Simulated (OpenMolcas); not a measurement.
# quartet N2H3, step by step

We compute a single-point energy (UHF/STO-3G), then the energy (CASSCF(3,3)/STO-3G), then a single-point energy (CASPT2(3,3)/STO-3G), then the energy (SC-NEVPT2(3,3)/STO-3G), then the energy (MRCI(3,3)/STO-3G) of quartet N2H3. 

Program for the calculation: OpenMolcas 26.06.

## Step 1: The molecule

The species is N2H3 (5 atoms), meant as a quartet with charge 0. SMILES of the parent species: `[NH]N`. The coordinates come from a GFN2-xTB relaxation. This is one conformer, not always the lowest. That shape belongs to the parent species and isn't relaxed for this state.

Bond lengths: N1–N2 1.335 Å, N1–H3 1.020 Å, N2–H4 1.011 Å, N2–H5 1.017 Å. Angles: N1–N2–H4 112.8°, N1–N2–H5 121.7°, N2–N1–H3 109.8°, H4–N2–H5 116.1°.

## Step 2: The energy at UHF/STO-3G (run 1)

Input file step1.inp:

```
&GATEWAY
  BasLib
  $CurrDir
  Coord
  5
  angstrom
  N       -0.174970      -0.805480       0.447260
  N       -0.126270       0.251970      -0.365880
  H        0.751750      -0.989150       0.831090
  H       -1.043070       0.577800      -0.638700
  H        0.592550       0.964850      -0.273770
  Basis
  STO-3G
  Group
  NoSym

&SEWARD

&SCF
  UHF
  Spin
  4
  Scramble
  0.25
  PrOrbitals
  1 1
```

The basis set STO-3G is read from a file made from the Basis Set Exchange's data (not shown).

Started as:

```sh
$ export MOLCAS_MEM=1860
$ pymolcas step1.inp > step1.log
```

What it wrote:

```text
--- Start Module: gateway ---
[...]
--- Stop Module: gateway /rc=_RC_ALL_IS_WELL_ ---
--- Start Module: seward ---
[...]
      Basis functions           13
--- Stop Module: seward /rc=_RC_ALL_IS_WELL_ ---
--- Start Module: scf ---
[...]
       Convergence after  42 Iterations
[...]
::    Total SCF energy                               -108.6904951623
[...]
      Total spin, S                                     1.5048675135
[...]
      Total electronic charge=   17.000000
      Total            charge=   -0.000000
[...]
      Dipole Moment (debye):
      Origin of the operator (angstrom)=   -0.1262   -0.2318    0.0341
                   X=  1.8212E-01               Y= -7.0545E-01               Z= -3.1208E-02           Total=  7.2924E-01
      Quadrupole Moment (debye*angstrom):
[...]
--- Stop Module: scf /rc=_RC_ALL_IS_WELL_ ---
[...]
```

It took 2.3 s on 1 thread of Arm Neoverse V1, shared host; peak memory 0.37 GiB.

## Step 3: The energy at CASSCF(3,3)/STO-3G (run 2)

Input file step2.input:

```
* H3N2 CASSCF
>>> EXPORT MOLCAS_PRINT=2

&GATEWAY
  BasLib=$CurrDir
  Coord
  5
  angstrom
  N       -0.174970      -0.805480       0.447260
  N       -0.126270       0.251970      -0.365880
  H        0.751750      -0.989150       0.831090
  H       -1.043070       0.577800      -0.638700
  H        0.592550       0.964850      -0.273770
  Basis=STO-3G
  Group=NoSym

&SEWARD

&RASSCF
  FileOrb=$CurrDir/step1.UnaOrb
  Spin=4
  Nactel=3 0 0
  Inactive=7
  Ras2=3
  OrbListing=Nothing
  OrbAppear=Compact
```

The basis set STO-3G is read from a file made from the Basis Set Exchange's data (not shown).

Started as:

```sh
$ export MOLCAS_MEM=1860
$ pymolcas step2.input > step2.log
```

What it wrote:

```text
--- Start Module: gateway ---
[...]
--- Stop Module: gateway /rc=_RC_ALL_IS_WELL_ ---
--- Start Module: seward ---
[...]
      Basis functions           13
--- Stop Module: seward /rc=_RC_ALL_IS_WELL_ ---
--- Start Module: rasscf ---
[...]
      Number of active orbitals                  3
[...]
      Spin quantum number                      1.5
[...]
      Active orbitals                            3
[...]
      Number of CSFs                             1
[...]
      Number of root(s) required                 1
[...]
      Convergence after 33 iterations
[...]
      printout of CI-coefficients larger than  0.05 for root  1
      energy=    -108.684556
      conf/sym  111     Coeff  Weight
             1  uuu   1.00000 1.00000
      Natural orbitals and occupation numbers for root  1
      sym 1:   1.000000   1.000000   1.000000
      ************************************************************************************************************************
      *                                                    Final results                                                     *
[...]
::    RASSCF root number  1 Total energy:   -108.68455571
[...]
      Total electronic charge=   17.000000
      Total            charge=   -0.000000
[...]
      Dipole Moment (debye):
      Origin of the operator (angstrom)=   -0.1262   -0.2318    0.0341
                   X=  2.1878E-01               Y= -6.4428E-01               Z=  2.4945E-01           Total=  7.2470E-01
      Quadrupole Moment (debye*angstrom):
[...]
--- Stop Module: rasscf /rc=_RC_ALL_IS_WELL_ ---
[...]
```

It took 2.1 s on 1 thread of Arm Neoverse V1, shared host; peak memory 0.37 GiB.

## Step 4: A single-point energy at CASPT2(3,3)/STO-3G (run 3)

Input file step3.input:

```
* H3N2 CASPT2
>>> EXPORT MOLCAS_PRINT=2
&gateway
baslib = $CurrDir
coord
5
angstrom
N       -0.174970      -0.805480       0.447260
N       -0.126270       0.251970      -0.365880
H        0.751750      -0.989150       0.831090
H       -1.043070       0.577800      -0.638700
H        0.592550       0.964850      -0.273770
basis = STO-3G
group = NoSym
&seward
&rasscf
fileorb = $CurrDir/step2.RasOrb
spin = 4
nactel = 3 0 0
inactive = 7
ras2 = 3
orblisting = Nothing
orbappear = Compact
&caspt2
imaginary = 0.1
frozen = 2
```

The basis set STO-3G is read from a file made from the Basis Set Exchange's data (not shown).

Started as:

```sh
$ export MOLCAS_MEM=1860
$ pymolcas step3.input > step3.log
```

What it wrote:

```text
--- Start Module: gateway ---
[...]
--- Stop Module: gateway /rc=_RC_ALL_IS_WELL_ ---
[...]
      Basis functions           13
[...]
--- Start Module: rasscf ---
[...]
      Number of active orbitals                  3
[...]
      Spin quantum number                      1.5
[...]
      Active orbitals                            3
[...]
      Number of CSFs                             1
[...]
      Number of root(s) required                 1
[...]
      Convergence after  4 iterations
[...]
      printout of CI-coefficients larger than  0.05 for root  1
      energy=    -108.684556
      conf/sym  111     Coeff  Weight
             1  uuu   1.00000 1.00000
      Natural orbitals and occupation numbers for root  1
      sym 1:   1.000000   1.000000   1.000000
      ************************************************************************************************************************
      *                                                    Final results                                                     *
[...]
::    RASSCF root number  1 Total energy:   -108.68455571
[...]
      Total electronic charge=   17.000000
      Total            charge=   -0.000000
[...]
      Dipole Moment (debye):
      Origin of the operator (angstrom)=   -0.1262   -0.2318    0.0341
                   X=  2.1879E-01               Y= -6.4427E-01               Z=  2.4945E-01           Total=  7.2469E-01
      Quadrupole Moment (debye*angstrom):
[...]
--- Stop Module: rasscf /rc=_RC_ALL_IS_WELL_ ---
--- Start Module: caspt2 ---
[...]
      E2 (Variational):          -0.0822715087
      Total energy:            -108.7668272230
[...]
      Reference weight:           0.96151
[...]
::    CASPT2 Root  1     Total energy:   -108.76682722
[...]
--- Stop Module: caspt2 /rc=_RC_ALL_IS_WELL_ ---
[...]
```

Wall time 1.7 s (1 thread of Arm Neoverse V1, shared host); peak memory 0.37 GiB.

## Step 5: A single-point energy at SC-NEVPT2(3,3)/STO-3G (run 4)

Input file step4.input:

```
* H3N2 NEVPT2
&GATEWAY
BASLIB=$CurrDir
COORD
5
angstrom
N       -0.174970      -0.805480       0.447260
N       -0.126270       0.251970      -0.365880
H        0.751750      -0.989150       0.831090
H       -1.043070       0.577800      -0.638700
H        0.592550       0.964850      -0.273770
BASIS=STO-3G
GROUP=NoSym
&SEWARD
&RASSCF
FILEORB=$CurrDir/step2.RasOrb
SPIN=4
NACTEL=3 0 0
INACTIVE=7
RAS2=3
ORBLISTING=Nothing
ORBAPPEAR=Compact
&CASPT2
SC-NEVPT2
FROZEN=2
```

The basis set STO-3G is read from a file made from the Basis Set Exchange's data (not shown).

Started as:

```sh
$ export MOLCAS_MEM=1860
$ pymolcas step4.input > step4.log
```

What it wrote:

```text
--- Start Module: gateway ---

                                              &GATEWAY

                       available to each process: 1.9 GB of memory, 1 thread

 Basis Set     1 Label: N.STO-3G
 Basis set is read from library:.
 basistype.tbl is not found

 Basis Set     2 Label: H.STO-3G
 Basis set is read from library:.
 basistype.tbl is not found

++    Symmetry information:
      ---------------------

                    Character Table for C1

[... 221 lines left out ...]
      Note: transformation to natural orbitals
[... 7 lines left out ...]
      Natural orbitals and occupation numbers for root  1
[... 20 lines left out ...]
      Final state energy(ies):
[... 60 lines left out ...]
      Natural orbitals for root   1 are written to the RASORB.1 file
[... 75 lines left out ...]
 Compute H0 matrices for state    1
[... 14 lines left out ...]
--- Stop Module: caspt2 /rc=-6 ---

.########################.
.# Non-zero return code #.
.########################.

    Timing: Wall=1.47 User=1.05 System=0.42
```

It took 1.7 s on 1 thread of Arm Neoverse V1, shared host; peak memory 0.37 GiB.

The program stopped with an error.

## Step 6: The energy at MRCI(3,3)/STO-3G (run 5)

Input file step5.inp:

```
* H3N2 MRCI
&GATEWAY
BasLib=$CurrDir
Coord
5
angstrom
N       -0.174970      -0.805480       0.447260
N       -0.126270       0.251970      -0.365880
H        0.751750      -0.989150       0.831090
H       -1.043070       0.577800      -0.638700
H        0.592550       0.964850      -0.273770
Basis=STO-3G
Group=NoSym
&SEWARD
&RASSCF
FileOrb=$CurrDir/step2.RasOrb
Spin=4
Nactel=3 0 0
Inactive=7
Ras2=3
OrbListing=Nothing
OrbAppear=Compact
&MOTRA
LumOrb
Frozen=2
&GUGA
Electrons=13
Spin=4
Inactive=5
Active=3
CIAll=1
&MRCI
SDCI
```

The basis set STO-3G is read from a file made from the Basis Set Exchange's data (not shown).

Started as:

```sh
$ export MOLCAS_MEM=1860
$ pymolcas step5.inp > step5.log
```

What it wrote:

```text
--- Start Module: gateway ---
[...]
--- Stop Module: gateway /rc=_RC_ALL_IS_WELL_ ---
[...]
      Basis functions           13
[...]
      Number of active orbitals                  3
[...]
      Spin quantum number                      1.5
[...]
      Active orbitals                            3
[...]
      Number of CSFs                             1
[...]
      Number of root(s) required                 1
[...]
      Convergence after  4 iterations
[...]
      printout of CI-coefficients larger than  0.05 for root  1
      energy=    -108.684556
      conf/sym  111     Coeff  Weight
             1  uuu   1.00000 1.00000
      Natural orbitals and occupation numbers for root  1
      sym 1:   1.000000   1.000000   1.000000
      ************************************************************************************************************************
      *                                                    Final results                                                     *
[...]
::    RASSCF root number  1 Total energy:   -108.68455571
[...]
      Dipole Moment (debye):
      Origin of the operator (angstrom)=   -0.1262   -0.2318    0.0341
                   X=  2.1879E-01               Y= -6.4427E-01               Z=  2.4945E-01           Total=  7.2469E-01
      Quadrupole Moment (debye*angstrom):
[...]
--- Start Module: guga ---
[...]
--- Stop Module: guga /rc=_RC_ALL_IS_WELL_ ---
--- Start Module: mrci ---
[...]
       (But an ACPF correction will be computed)
       USE THE DEFAULT ACPF G-VALUE GFAC=  0.15384615384615385
[...]
                      CI ENERGY:  -108.79307690
[...]
                ACPF CORRECTION:    -0.00968769
[...]
      Total electronic charge=   17.000000
      Total            charge=   -0.000000
[...]
     ACPF CORRECTION:     -0.00968769
[...]
  CI State   1     Total energy:   -108.79307690     QDav:     -0.01163798     QACPF:     -0.00968769
[...]
```

Wall time 1.9 s (1 thread of Arm Neoverse V1, shared host); peak memory 0.37 GiB.

## Step 7: What came out

| quantity | value |
| --- | --- |
| run 1, UHF/STO-3G: total energy | -108.69050 Eh |
| run 1, UHF/STO-3G: dipole moment | 0.73 D |
| run 1, UHF/STO-3G: ⟨S²⟩ | 3.769 |
| run 2, CASSCF(3,3)/STO-3G: total energy | -108.68456 Eh |
| run 2, CASSCF(3,3)/STO-3G: dipole moment (CASSCF density) | 0.72 D |
| run 3, CASPT2(3,3)/STO-3G: total energy | -108.76683 Eh |
| run 3, CASPT2(3,3)/STO-3G: dipole moment (CASSCF density) | 0.72 D |
| run 5, MRCI(3,3)/STO-3G: total energy | -108.79308 Eh |
| run 5, MRCI(3,3)/STO-3G: dipole moment (CASSCF density) | 0.72 D |
| run 4, SC-NEVPT2(3,3)/STO-3G | no result (crashed) |

In words: 1 of the 5 runs did not end normally.
